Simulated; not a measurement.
# Smallest direct gap on the k points sampled of 3C-SiC at several levels of theory

No measured gap is used here.

All levels are at the measured cell (10.35 Å³/atom) except rVV10, which is at its own relaxed cell (10.61 Å³/atom).

Q: Put these levels in order of the smallest direct gap on the k points sampled that they give for 3C-SiC, smallest first: G0W0@HSE06, HSE06, PBE, rVV10, r²SCAN.

A: PBE (4.55 eV), rVV10 (4.69 eV), r²SCAN (5.05 eV), HSE06 (5.72 eV), G0W0@HSE06 (6.26 eV)

At these levels the smallest gap is indirect and lower: r²SCAN 1.71, PBE 1.36, G0W0@HSE06 2.80, rVV10 1.59, HSE06 2.23 eV. Computed values are for a static lattice.  G0W0@HSE06: GW on a hybrid start was not checked against another program. Values are at the measured cell; rVV10 at the level's own equilibrium cell. Cutoffs and k meshes differ between the levels. The program's density-functional and Hartree–Fock values are scalar-relativistic unless marked +SOC, with PAW data made under PBE.
